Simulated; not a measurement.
**Rock-salt LiCl: surface energy of the (100) face (lowest termination tried) by level of theory**

No measured value is used here.

### Question
Put these levels in order of the surface energy of the (100) face (lowest termination tried) that they give for rock-salt LiCl, smallest first: PBE, PBEsol, r²SCAN.

### Answer
PBE (0.12 J/m²), PBEsol (0.17 J/m²), r²SCAN (0.19 J/m²)

Computed faces are unreconstructed. Each level is taken at its own relaxed cell. The program's density-functional and Hartree–Fock values are scalar-relativistic unless marked +SOC, with PAW data made under PBE.
